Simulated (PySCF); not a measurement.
PySCF input:

```python
from pyscf import gto, scf, dft

mol = gto.M(
    atom='''
    N    -0.02699966    0.15274597   -1.17841921
    N     0.06098592   -0.33245251   -0.09505232
    O    -0.02973799    0.15724322    1.11428760
    ''',
    basis='def2-tzvpd',
    charge=-1,
    spin=1,
    verbose=4,
)

mf = dft.UKS(mol, xc='tpss').density_fit(auxbasis='def2-universal-jkfit')
mf.grids.level = 3
mf.conv_tol = 1e-9
mf.max_cycle = 100
mf.max_memory = 1500
mf.kernel()
if not mf.converged:
    mf = mf.newton()
    mf.kernel(mf.make_rdm1())
for _ in range(2):
    mo, _, stable, _ = mf.stability(return_status=True)
    if stable:
        break
    mf.kernel(mf.make_rdm1(mo, mf.mo_occ))
mf.analyze()
```

Which total energy does the run end on?

-184.77167 Eh (TPSS/def2-TZVPD).
